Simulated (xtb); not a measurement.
xtb input:

```bash
xtb mol.xyz --gfn 2 --ohess tight --chrg 0 --uhf 1
```
mol.xyz:
```
5

C     -0.01410477     0.30287338     0.95788769
C      0.03205358     0.30706459    -0.36994199
Cl     0.00429256    -1.12774235     1.87939694
Cl    -0.03041819    -1.14078949    -1.23295422
Cl    -0.01888267     1.69941538    -1.26648829
```

**Question.** Which total energy does the run end on?

**Answer.** -17.82047 Eh (GFN2-xTB).
